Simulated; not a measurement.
Input for the program: R-RI-MP2/aug-cc-pV(T+d)Z on SiH4 (SMILES [SiH4]) with ghost functions, monomers drawn apart or pushed together. Files ending in .json are basis or fitting sets from the Basis Set Exchange.

Input:
```yaml
crystal:
  periodic: [false, false, false]
  atoms:
    - {symbol: Si, position_ang: [-0.08844837, 0.05609210, 0.07425440]}
    - {symbol: H, position_ang: [0.20433039, -1.17421800, 0.84566938]}
    - {symbol: H, position_ang: [-1.31282739, 0.69460376, 0.60054249]}
    - {symbol: H, position_ang: [-0.29472636, -0.31395754, -1.34560938]}
    - {symbol: H, position_ang: [1.05693863, 0.98628997, 0.17453923]}
basis:
  gaussian:
    orbitals: aug-cc-pV_T+d_Z.json
    fitting: {mean_field: def2-universal-JKFIT, correlation: aug-cc-pVTZ-RIFIT.json}
    ghost_atoms:
      - {symbol: F, position_ang: [0.25326651, 0.47533164, 5.92648510]}
      - {symbol: C, position_ang: [-0.17427438, -0.64457702, 6.57794886]}
      - {symbol: F, position_ang: [-1.53056128, -0.70411281, 6.48573612]}
      - {symbol: H, position_ang: [0.10363156, -0.56064594, 7.62962284]}
      - {symbol: H, position_ang: [0.25007840, -1.51827564, 6.08200465]}
magnetization: {spin_polarized: false}
correlation: {method: mp2, electrons: outside_noble_gas}
scf: {lower_state_search: off}
```

The log:

```
Functional definition: HF
[...]
these checks for a lower state are left out or cut short: stability, starts, cluster_reference, orbital_swaps, neighbouring_geometries, increment
integrals: 0.32 GiB planned
465 factors; integrals over basis functions are off by at most 1.1e0 eV
mean field: 0.58 GiB planned
mean field evaluation 1: about -7925.0101 eV, gradient 1.0e1 eV
mean field evaluation 2: about -7925.6189 eV, gradient 3.1e0 eV
mean field evaluation 4: about -7925.6911 eV, gradient 9.2e-2 eV
mean field -7925.69114979 eV, -291.2637775284 hartree, gradient 1.4e-6 eV, S^2 0.000000; 0 other end points of the search recorded, 0 dependent functions left out
5 core orbitals not correlated
741 factors; their error is unknown
reference -7925.69114979 eV, -291.2637775284 hartree; 4, 4 occupied and 322, 322 virtual orbitals, 741 factors
second order -3.95971284 eV of doubles, -0.00000000 eV of singles
Total energy: -7929.65086263 eV, -291.4092942912 hartree
Checks for a lower state left out: stability, starts, cluster_reference, orbital_swaps, neighbouring_geometries, increment
```

Self-consistency was reached.

Cost: roughly 2.7 core-seconds.
